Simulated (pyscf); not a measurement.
Thermochemistry of product channels of HO–In [singlet] + methyl (CH₃•) on the doublet surface, in eV, from ωB97M-D3(BJ)/def2-TZVP energies (ideal gas, 1 atm, RRHO with modes under 100 cm⁻¹ raised to 100, one conformer, R ln 2 for chiral ones without a mode under 150 cm⁻¹). Optimised with ωB97X-D3(BJ)/def2-SVP in PySCF.

```
products                                ΔE  ΔH(298 K)  ΔG(298 K)  ΔG(900 K)
-----------------------------------  -----  ---------  ---------  ---------
[O=In]• + methane (CH₄)              +0.48      +0.60      +0.68      +0.89
H₃C–In=O + H atom (H•)               +2.99      +2.91      +3.07      +3.38
•O–InH₂ + methylene (CH₂) [triplet]  +5.98      +5.71      +5.66      +5.55
[H₃C–O–InH]•                         +0.17      +0.25      +0.65      +1.50
[H₃C–In–OH]•                         -0.78      -0.64      -0.25      +0.54
•H₂C–InH–OH                          +0.76      +0.74      +1.14      +1.90
```

The channel to [H₃C–In–OH]• turns unfavourable between 298 and 1200 K (ΔG from -0.25 eV to +0.92 eV).

These are energies of the channels, which say nothing of barriers. •O–InH₂ lies 1.97 eV over its isomer [HO–InH]• (electronic energy, ωB97M-D3(BJ)/def2-TZVP). The term symbol of open-shell O=In was not checked; spin-orbit terms and orbital degeneracy are left out. Elements past Kr carry the def2 core potentials, without spin-orbit coupling.
